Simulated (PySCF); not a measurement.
C4H7N.
Bonds: C1–C2 (triple), C2–C3, C3–C4, C4–N5. Hydrogens: H6 on C1; H7, H8 on C3; H9, H10 on C4; H11, H12 on N5.

The geometry is computed with GFN2-xTB (gas phase).

Question: List the bond lengths, angles and torsions at this level.

Answer: 
| bond | length (Å) |
| --- | --- |
| C1≡C2 | 1.196 |
| C2–C3 | 1.447 |
| C3–C4 | 1.544 |
| C4–N5 | 1.448 |
| C1–H6 | 1.049 |
| C3–H7, C3–H8 | 1.095 |
| C4–H9, C4–H10 | 1.093 |
| N5–H11, N5–H12 | 1.015 |

Bonds in one row agree within 0.01 Å and their mean is given. A selection of angles:
| angle | degrees |
| --- | --- |
| C2–C1–H6 | 179.3 |
| C1–C2–C3 | 178.6 |
| C2–C3–C4 | 111.2 |
| C2–C3–H7 | 109.2 |
| C4–C3–H7 | 109.6 |
| H7–C3–H8 | 108.2 |
| C3–C4–N5 | 114.5 |
| C3–C4–H9 | 109.2 |
| N5–C4–H9 | 107.9 |
| H9–C4–H10 | 108.0 |
| C4–N5–H11 | 110.6 |
| H11–N5–H12 | 107.8 |

Dihedral angles: C2–C3–C4–N5 180° (antiperiplanar).

N5 (primary amine nitrogen) is pyramidal (angles 110.6°, 110.6° and 107.8°, sum 329.0°, 0.37 Å off the plane of its three neighbours). The 3 C–C bonds span 1.196 Å (C1≡C2, drawn triple) to 1.544 Å (C3–C4, drawn single), a spread of 0.348 Å. The 5 heavy atoms lie in one plane (0.001 Å rms).

Point group: Cs (tolerance 0.08 Å). No frequency check. The numbers are those of one conformer (C2–C3–C4–N5 180°, C3–C4–N5–H -60° and 60°).

Timing: the B3LYP/pcJ-1 indirect spin-spin coupling run behind this (12 atoms in its input) needed 23 s of wall time on one thread (processor not recorded).
